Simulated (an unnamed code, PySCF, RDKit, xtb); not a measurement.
# Which structure has the formula NaBS?

Given the formula NaBS and nothing else, which arrangement of the atoms is the most stable in the gas at 298.15 K, and what are its properties?

Plan: many cheap relaxations first (GFN2-xTB), then density-functional screening, relaxation at PBE0-D3(BJ)/def2-SVP, vibrations and a final energy. The numbers are computed, not measured.

6 further runs of the same task are left out: 6 set aside as unsound or not needed.

**1. Possible bonding patterns**

All bonding patterns within simple valence rules are listed by program: one Lewis structure each, at most two rings and one unusual centre or charged pair. O–O, O–halogen and N–halogen bonds and N–N–N chains are not drawn. That gives 3 candidates.

```csv
label,SMILES,spin
c496,[Na][B]=S,singlet
c711,[B]1=[S+][Na-]1,singlet
c831,B#[S][Na],singlet
```

Candidates are built by distance geometry, with a force field where one applies, in up to four conformers (letters a to d). 2 starts with atoms placed at random are added, to find patterns that the rules miss.

**2. First filter: tight binding**

All 5 starts are relaxed the same way. One of them, c496a (enumerated, embedded by distance geometry and UFF), in full:

start.xyz reads:

```xyz
3
c496a
B     -3.632901     1.514494    -1.291637
Na    -3.255243     4.107968    -0.853137
S     -3.575345     0.185966    -0.551334
```

Command:

```console
$ xtb start.xyz --gfn 2 --opt
```

The program printed, cut to the lines that bear on the results:

```text
* xtb version 6.7.1
[...]
          :  # basis functions                  18          :
[...]
          :  # electrons                        10          :
[...]
          :  Hamiltonian                  GFN2-xTB          :
[...]
          :  net charge                          0          :
          :  unpaired electrons                  0          :
[...]
   *** convergence criteria satisfied after 18 iterations ***
[...]
   *** GEOMETRY OPTIMIZATION CONVERGED AFTER 14 ITERATIONS ***
[...]
   *** convergence criteria satisfied after 3 iterations ***
[...]
         ::                     SUMMARY                     ::
         :::::::::::::::::::::::::::::::::::::::::::::::::::::
         :: total energy              -4.677739446706 Eh    ::
         :: gradient norm              0.000510830670 Eh/a0 ::
         :: HOMO-LUMO gap              2.805599728215 eV    ::
         ::.................................................::
         :: SCC energy                -4.717611250790 Eh    ::
         :: -> isotropic ES            0.041351357818 Eh    ::
         :: -> anisotropic ES          0.003539006172 Eh    ::
         :: -> anisotropic XC         -0.000244945149 Eh    ::
         :: -> dispersion             -0.001100057870 Eh    ::
         :: repulsion energy           0.039871804084 Eh    ::
         :: add. restraining           0.000000000000 Eh    ::
         :: total charge               0.000000000000 e     ::
         :::::::::::::::::::::::::::::::::::::::::::::::::::::
[...]
         5        2.0000           -0.3120954              -8.4925 (HOMO)
         6                         -0.2089915              -5.6869 (LUMO)
[...]
     #   Z          covCN         q      C6AA      α(0)
     1   5          1.721     0.096    41.612    13.593
     2  11          0.830     0.366    81.261    29.792
     3  16          0.916    -0.462   159.572    21.366
[...]
     #   Z sym  total        # sym  WBO       # sym  WBO       # sym  WBO
 ---------------------------------------------------------------------------
     1   5      3.089 --     3      2.232     2      0.857
     2  11      0.893 --     1      0.857
     3  16      2.267 --     1      2.232
 ---------------------------------------------------------------------------
[...]
molecular dipole:
                 x           y           z       tot (Debye)
 q only:        0.255       2.955      -0.175
   full:        0.316       3.660      -0.217       9.353
molecular quadrupole (traceless):
[...]
          | TOTAL ENERGY               -4.677739446706 Eh   |
          | GRADIENT NORM               0.000510830670 Eh/α |
          | HOMO-LUMO GAP               2.805599728215 eV   |
           -------------------------------------------------
[...]
```

**3. Distinct minima at GFN2-xTB**

5 of the 5 relaxations converged; 3 ended on a minimum already found. 2 distinct structures remain:

```csv
label,start,SMILES after,spin,energy (kcal/mol),note
c711a,drawn and random,[Na][B]=S,singlet,0.0,bonds changed
c831a,drawn,B#[S][Na],singlet,25.3,
```

**4. Screening with a density functional**

A choice of the minima (the low ones first, few conformers of a pattern, up to a cap) and the lowest that fell apart get a single point at r2SCAN-D4/def2-SVP on the tight-binding geometry, and one at HF/STO-3G for comparison. The lowest singlets are also tried as triplets at the same geometry (label ending in t). The first, c711a:

input.yaml reads:

```yaml
crystal:
  periodic: [false, false, false]
  atoms:
    - {symbol: B, position_ang: [-3.513348, 2.109768, -1.007204]}
    - {symbol: Na, position_ang: [-3.534189, 0.131894, 0.089632]}
    - {symbol: S, position_ang: [-3.497862, 3.522644, -1.787906]}
basis:
  gaussian:
    orbitals: def2-SVP
hamiltonian:
  xc: r2scan
  dispersion: d4
scf:
  lower_state_search: "off"
```

Command:

```console
$ dft run input.yaml --threads 1 --pin off --max-ram 2610MiB --events-out events.jsonl --progress --plain --runs-dir runs
```

The program printed, cut to the lines that bear on the results:

```text
Warning: RAYON_NUM_THREADS=1 ignored (pool sized by the plan → 1); use --threads N
Functional definition: r2SCAN
  name "r2SCAN"
[...]
534 factors; their error is unknown
[...]
mean field -15920.26397349 eV, -585.0589098833 hartree, gradient 6.6e-6 eV, S^2 0.000000; 0 other end points of the search recorded, 0 dependent functions left out
reference -15920.26398738 eV, -585.0589103935 hartree; 16, 16 occupied and 31, 31 virtual orbitals, 534 factors
Total energy: -15920.27586652 eV, -585.0593469439 hartree
Checks for a lower state left out: stability, starts, cluster_reference, orbital_swaps, neighbouring_geometries, increment
```

Run time: 1.3 s. Hardware: 1 thread of Arm Neoverse V1, shared host.

Relative energies in kcal/mol, each column from its lowest structure that stays in one piece:

```csv
label,SMILES,spin,GFN2-xTB,HF/STO-3G,r2SCAN-D4/def2-SVP
c711a,[Na][B]=S,singlet,0.0,0.0,0.0
c831a,B#[S][Na],singlet,25.3,35.9,24.4
c831at,B#[S][Na],triplet,–,–,57.4
c711at,[Na][B]=S,triplet,–,–,70.7
```

**5. Refinement at PBE0-D3(BJ)/def2-SVP**

3 candidates are relaxed at PBE0-D3(BJ)/def2-SVP (chosen among the lowest in one piece, with other spins of them). The first, c711a:

input.yaml reads:

```yaml
crystal:
  periodic: [false, false, false]
  atoms:
    - symbol: B
      position_ang: [-3.513348, 2.109768, -1.007204]
    - symbol: Na
      position_ang: [-3.534189, 0.131894, 0.089632]
    - symbol: S
      position_ang: [-3.497862, 3.522644, -1.787906]
basis:
  gaussian:
    orbitals: def2-SVP
hamiltonian:
  xc: pbe0
  dispersion: d3bj
scf:
  lower_state_search: off
relax:
  f_tol: 0.003
```

Command:

```console
$ dft run input.yaml --threads 1 --pin off --max-ram 2610MiB --events-out events.jsonl --progress --plain --runs-dir runs
```

The program printed, cut to the lines that bear on the results:

```text
Warning: RAYON_NUM_THREADS=1 ignored (pool sized by the plan → 1); use --threads N
[...]
Functional definition: PBE0
  name "PBE0"
[...]
476 factors; integrals over basis functions are off by at most 2.8e-4 eV
[...]
mean field -15914.72885138 eV, -584.8554978974 hartree, gradient 1.2e-6 eV, S^2 0.000000; 0 other end points of the search recorded, 0 dependent functions left out
[...]
reference -15914.72888073 eV, -584.8554989762 hartree; 16, 16 occupied and 31, 31 virtual orbitals, 476 factors
relax step   1: F+E_penalty+E_count = -15914.78492952 eV  Δ(F+E_penalty+E_count) = +0.000e0 eV  max|allowed force component| = 9.177e-1 eV/Å  Δτ_max = 0.0000 Å  (13 SCF iters, accepted)
[...]
relax step   4: F+E_penalty+E_count = -15914.86693950 eV  Δ(F+E_penalty+E_count) = -8.730e-5 eV  max|allowed force component| = 5.896e-3 eV/Å  Δτ_max = 0.0021 Å  (12 SCF iters, accepted)
[...]
relax step   5: F+E_penalty+E_count = -15914.86694037 eV  Δ(F+E_penalty+E_count) = -8.706e-7 eV  max|allowed force component| = 2.047e-5 eV/Å  Δτ_max = 0.0003 Å  (9 SCF iters, accepted)
Total energy: -15914.86696927 eV, -584.8605736364 hartree
Atom 0 at    -3.512686     2.150083    -1.028448 Å, force     0.000000     0.000018    -0.000012 eV/Å
Atom 1 at    -3.535361     0.030801     0.145194 Å, force     0.000000     0.000002    -0.000000 eV/Å
Atom 2 at    -3.497352     3.583422    -1.822225 Å, force    -0.000000    -0.000020     0.000012 eV/Å
Dipole moment:    -0.017705    -1.654855     0.916447 e Å
Checks for a lower state left out: stability, starts, cluster_reference, orbital_swaps, neighbouring_geometries, increment
```

Wall time 4.2 s (1 thread of Arm Neoverse V1, shared host).

Energy change by step (eV): 0.0000, -0.0782, -0.0819, -0.0820, -0.0820.

After the run. Bond lengths: B1–Na2 2.423 Å, B1–S3 1.639 Å. Angles: Na2–B1–S3 180.0°.

**6. The relaxed candidates**

```csv
label,spin,r2SCAN-D4/def2-SVP (kcal/mol),"PBE0-D3(BJ)/def2-SVP, relaxed (kcal/mol)",time,note
c831a,singlet,24.4,0.0,20 s,same minimum as c711a
c711a,singlet,0.0,0.0,4.2 s,
c831at,triplet,57.4,54.7,45 s,
```

c831a: Bond lengths: B1–Na2 2.423 Å, B1–S3 1.639 Å. Angles: Na2–B1–S3 180.0°.

c711a: Bond lengths: B1–Na2 2.423 Å, B1–S3 1.639 Å. Angles: Na2–B1–S3 180.0°.

c831at: Bond lengths: B1–S3 1.648 Å, Na2–S3 2.871 Å. Angles: B1–S3–Na2 114.9°.

**7. Are they minima? Harmonic frequencies**

The lowest few in one piece go on as finalists. Harmonic vibrations at PBE0-D3(BJ)/def2-SVP test each finalist and give the zero-point energy and the thermal terms. The first, c711a:

input.yaml reads:

```yaml
crystal:
  periodic: [false, false, false]
  atoms:
    - {symbol: B, position_ang: [0.000000, 0.000000, -0.261379]}
    - {symbol: Na, position_ang: [0.000000, 0.000000, 2.161286]}
    - {symbol: S, position_ang: [0.000000, 0.000000, -1.899908]}
basis:
  gaussian: {orbitals: def2-SVP}
hamiltonian: {xc: {name: PBE0}, dispersion: d3bj}
scf: {lower_state_search: "off"}
phonons: {}
```

Command:

```console
$ dft run input.yaml --threads 1 --pin off --max-ram 2610MiB --events-out events.jsonl --progress --plain --runs-dir runs
```

The program printed, cut to the lines that bear on the results:

```text
Warning: RAYON_NUM_THREADS=1 ignored (pool sized by the plan → 1); use --threads N
[... 2 set-up lines as earlier in the session ...]
[...]
476 factors; integrals over basis functions are off by at most 2.7e-4 eV
[...]
mean field -15914.81208416 eV, -584.8585566459 hartree, gradient 1.6e-6 eV, S^2 0.000000; 0 other end points of the search recorded, 0 dependent functions left out
[...]
reference -15914.81211306 eV, -584.8585577080 hartree; 16, 16 occupied and 31, 31 virtual orbitals, 476 factors
[...]
476 factors; integrals over basis functions are off by at most 2.7e-4 eV
[...]
mean field -15914.81208190 eV, -584.8585565628 hartree, gradient 1.2e-6 eV, S^2 0.000000; 0 other end points of the search recorded, 0 dependent functions left out
[...]
reference -15914.81211080 eV, -584.8585576249 hartree; 16, 16 occupied and 31, 31 virtual orbitals, 476 factors
[...]
reference -15914.81196314 eV, -584.8585521985 hartree; 16, 16 occupied and 31, 31 virtual orbitals, 476 factors
[...]
476 factors; integrals over basis functions are off by at most 2.7e-4 eV
[...]
mean field -15914.81197637 eV, -584.8585526845 hartree, gradient 1.5e-6 eV, S^2 0.000000; 0 other end points of the search recorded, 0 dependent functions left out
[...]
reference -15914.81200526 eV, -584.8585537462 hartree; 16, 16 occupied and 31, 31 virtual orbitals, 476 factors
Total energy: -15914.86696927 eV, -584.8605736365 hartree
Atom 0 at     0.000000     0.000000    -0.261379 Å, force     0.000000    -0.000000     0.000004 eV/Å
Atom 1 at     0.000000     0.000000     2.161286 Å, force    -0.000000     0.000000    -0.000004 eV/Å
Atom 2 at     0.000000     0.000000    -1.899908 Å, force    -0.000000     0.000000     0.000000 eV/Å
Dipole moment:    -0.000000     0.000000     1.891754 e Å
Vibrations: 147.49 147.49 277.17 1217.35 cm⁻¹, zero-point energy 0.110935 eV
Checks for a lower state left out: stability, starts, cluster_reference, orbital_swaps, neighbouring_geometries, increment
```

It took 13 s on 1 thread of Arm Neoverse V1, shared host.

**8. Zero-point energy and free-energy terms**

At 298.15 K and 1 atm, ideal gas, rigid rotor and harmonic oscillator:

```csv
label,SMILES,spin,point group,lowest mode (cm⁻¹),zero-point (kcal/mol),G − E (kcal/mol)
c711a,[Na][B]=S,singlet,C∞v,147,2.6,-13.1
c831at,B#[S][Na],triplet,Cs,95,1.9,-16.1
```

**9. The final energy**

Each finalist gets a single point at CCSD(T)/def2-TZVPP.

c711a, CCSD(T)/def2-TZVPP:

Changes to input.yaml since step 7:

```diff
@@ -7,5 +7,3 @@
 basis:
-  gaussian: {orbitals: def2-SVP}
-hamiltonian: {xc: {name: PBE0}, dispersion: d3bj}
-scf: {lower_state_search: "off"}
-phonons: {}
+  gaussian: {orbitals: def2-TZVPP}
+correlation: {method: ccsd_t, frozen_orbitals: {S: 5, B: 1, Na: 1}}
```

Command:

```console
$ dft run input.yaml --threads 1 --pin off --max-ram 2610MiB --events-out events.jsonl --progress --plain --runs-dir runs
```

The program printed, cut to the lines that bear on the results:

```text
Warning: RAYON_NUM_THREADS=1 ignored (pool sized by the plan → 1); use --threads N
Functional definition: HF
  name "HF"
[...]
724 factors; integrals over basis functions are off by at most 1.2e-3 eV
[...]
mean field -15894.05461098 eV, -584.0957335762 hartree, gradient 6.1e-6 eV, S^2 0.000000; 0 other end points of the search recorded, 0 dependent functions left out
7 core orbitals not correlated: weight in the atoms' cores, before any rotation towards them, 1.000 or more for the frozen orbitals, at most 0.000 for the correlated occupied ones
reference -15894.05461098 eV, -584.0957335762 hartree; 9, 9 occupied and 89, 89 virtual orbitals, 724 factors
second order -11.66614785 eV of doubles, -0.00000000 eV of singles
cycle   1  -11.97957337 eV  change   -3.1e-1 eV  update   9.3e-2
[...]
cycle  10  -12.33103265 eV  change    3.6e-6 eV  update   2.1e-5
perturbative correction -0.54525912 eV, -0.0200379030 hartree
Total energy: -15906.93090274 eV, -584.5689285707 hartree
```

It took 4.2 s on 1 thread of Arm Neoverse V1, shared host.

**10. c831at at CCSD(T)/def2-TZVPP**

input.yaml reads:

```yaml
crystal:
  periodic: [false, false, false]
  atoms:
    - symbol: B
      position_ang: [-3.764199, 2.451776, -2.539733]
    - symbol: Na
      position_ang: [-2.914870, 2.121646, 1.217823]
    - symbol: S
      position_ang: [-3.823020, 1.286956, -1.374992]
basis:
  gaussian:
    orbitals: def2-TZVPP
total_charge: 0
magnetization:
  spin_polarized: true
  initial_magnetization: 2
correlation:
  method: ccsd_t
  frozen_orbitals: {S: 5, B: 1, Na: 1}
scf:
  omitted_lower_state_checks: [cluster_reference]
```

Command:

```console
$ dft run input.yaml --threads 1 --pin off --max-ram 2610MiB --events-out events.jsonl --progress --plain --runs-dir runs
```

The program printed, cut to the lines that bear on the results:

```text
Warning: RAYON_NUM_THREADS=1 ignored (pool sized by the plan → 1); use --threads N
[... 2 set-up lines as earlier in the session ...]
[...]
722 factors; integrals over basis functions are off by at most 6.4e-4 eV
[...]
mean field -15892.19432346 eV, -584.0273692708 hartree, gradient 3.2e-6 eV, S^2 2.109005; 10 other end points of the search recorded, 0 dependent functions left out
7 core orbitals not correlated: weight in the atoms' cores, before any rotation towards them, 1.000 or more for the frozen orbitals, at most 0.000 for the correlated occupied ones
reference -15892.19432346 eV, -584.0273692708 hartree; 10, 8 occupied and 88, 90 virtual orbitals, 722 factors
second order -10.77389114 eV of doubles, -0.00000000 eV of singles
cycle   1  -11.08262423 eV  change   -3.1e-1 eV  update   9.7e-2
[...]
cycle  15  -11.48955942 eV  change    1.0e-5 eV  update   1.2e-5
perturbative correction -0.51021379 eV, -0.0187500108 hartree
Total energy: -15904.19409666 eV, -584.4683528024 hartree
Checks for a lower state left out: cluster_reference
```

Wall time 21 s (1 thread of Arm Neoverse V1, shared host); peak memory 0.59 GiB.

**11. The ranking**

Energies in kcal/mol from c711a; G adds the thermal terms to the CCSD(T)/def2-TZVPP energy. The columns left of the relaxed level are at the tight-binding geometries.

```csv
label,SMILES,spin,r2SCAN-D4/def2-SVP,PBE0-D3(BJ)/def2-SVP,HF/def2-TZVPP,MP2/def2-TZVPP,CCSD(T)/def2-TZVPP,G,share at equilibrium,T1
c711a,[Na][B]=S,singlet,0.0,0.0,0.0,0.0,0.0,0.0,100.0 %,0.016
c831at,B#[S][Na],triplet,57.4,54.7,42.9,63.5,63.1,60.1,< 0.1 %,0.038
```

Lowest found: c711a, `[Na][B]=S`, a singlet of point group C∞v. Bond lengths: B1–Na2 2.423 Å, B1–S3 1.639 Å. Angles: Na2–B1–S3 180.0°.

```xyz
3

B     0.0000    0.0000   -0.2614
Na    0.0000    0.0000    2.1613
S     0.0000    0.0000   -1.8999
```

**12. Density, orbitals and dipole (PBE0/def2-TZVPD)**

input.yaml reads:

```yaml
crystal:
  periodic: [false, false, false]
  atoms:
    - {symbol: B, position_ang: [0.000000, 0.000000, -0.261379]}
    - {symbol: Na, position_ang: [0.000000, 0.000000, 2.161286]}
    - {symbol: S, position_ang: [0.000000, 0.000000, -1.899908]}
basis:
  gaussian:
    orbitals: def2-TZVPD
hamiltonian:
  xc: {name: PBE0}
output: {forces: true, orbitals: {seedname: orbitals}}
```

Command:

```console
$ dft run input.yaml --threads 1 --pin off --max-ram 2610MiB --events-out events.jsonl --progress --plain --runs-dir runs
```

The program printed, cut to the lines that bear on the results:

```text
Warning: RAYON_NUM_THREADS=1 ignored (pool sized by the plan → 1); use --threads N
[... 2 set-up lines as earlier in the session ...]
[...]
810 factors; their error is unknown
[...]
mean field -15920.85365697 eV, -585.0805803514 hartree, gradient 6.6e-5 eV, S^2 0.000000; 0 other end points of the search recorded, 0 dependent functions left out
[...]
reference -15920.85369631 eV, -585.0805817970 hartree; 16, 16 occupied and 102, 102 virtual orbitals, 810 factors
Total energy: -15920.85369631 eV, -585.0805817970 hartree
Atom 0 at     0.000000     0.000000    -0.261379 Å, force     0.000000     0.000000    -0.142722 eV/Å
Atom 1 at     0.000000     0.000000     2.161286 Å, force    -0.000000    -0.000000    -0.018246 eV/Å
Atom 2 at     0.000000     0.000000    -1.899908 Å, force    -0.000000    -0.000000     0.160967 eV/Å
Dipole moment:    -0.000000    -0.000000     1.962635 e Å
```

Run time: 3.3 s. Hardware: 1 thread of Arm Neoverse V1, shared host.

**13. Frequencies after a tight-binding relaxation (GFN2-xTB)**

start.xyz reads:

```xyz
3
c711a
B      0.000000     0.000000    -0.261379
Na     0.000000     0.000000     2.161286
S      0.000000     0.000000    -1.899908
```

Command:

```console
$ xtb start.xyz --gfn 2 --ohess tight
```

The program printed, cut to the lines that bear on the results:

```text
* xtb version 6.7.1
[...]
          :  # basis functions                  18          :
[...]
          :  # electrons                        10          :
[...]
          :  Hamiltonian                  GFN2-xTB          :
[...]
          :  net charge                          0          :
          :  unpaired electrons                  0          :
[...]
   *** convergence criteria satisfied after 18 iterations ***
[...]
   *** GEOMETRY OPTIMIZATION CONVERGED AFTER 7 ITERATIONS ***
[...]
   *** convergence criteria satisfied after 3 iterations ***
[...]
         ::                     SUMMARY                     ::
         :::::::::::::::::::::::::::::::::::::::::::::::::::::
         :: total energy              -4.677739589718 Eh    ::
         :: gradient norm              0.000001843969 Eh/a0 ::
         :: HOMO-LUMO gap              2.805489242413 eV    ::
         ::.................................................::
         :: SCC energy                -4.717505569905 Eh    ::
         :: -> isotropic ES            0.041355080344 Eh    ::
         :: -> anisotropic ES          0.003541123216 Eh    ::
         :: -> anisotropic XC         -0.000244888979 Eh    ::
         :: -> dispersion             -0.001100033991 Eh    ::
         :: repulsion energy           0.039765980188 Eh    ::
         :: add. restraining           0.000000000000 Eh    ::
         :: total charge               0.000000000000 e     ::
         :::::::::::::::::::::::::::::::::::::::::::::::::::::
[...]
         5        2.0000           -0.3121233              -8.4933 (HOMO)
         6                         -0.2090235              -5.6878 (LUMO)
[...]
     #   Z          covCN         q      C6AA      α(0)
     1   5          1.721     0.096    41.611    13.593
     2  11          0.830     0.366    81.268    29.794
     3  16          0.916    -0.462   159.575    21.366
[...]
molecular dipole:
                 x           y           z       tot (Debye)
 q only:        0.000       0.000       2.972
   full:        0.000       0.000       3.681       9.356
molecular quadrupole (traceless):
[...]
          | TOTAL ENERGY               -4.677739589718 Eh   |
          | TOTAL ENTHALPY             -4.668517168959 Eh   |
          | TOTAL FREE ENERGY          -4.699465281671 Eh   |
          | GRADIENT NORM               0.000001858170 Eh/α |
[...]
```

(Part 1 of 2 ends here.)
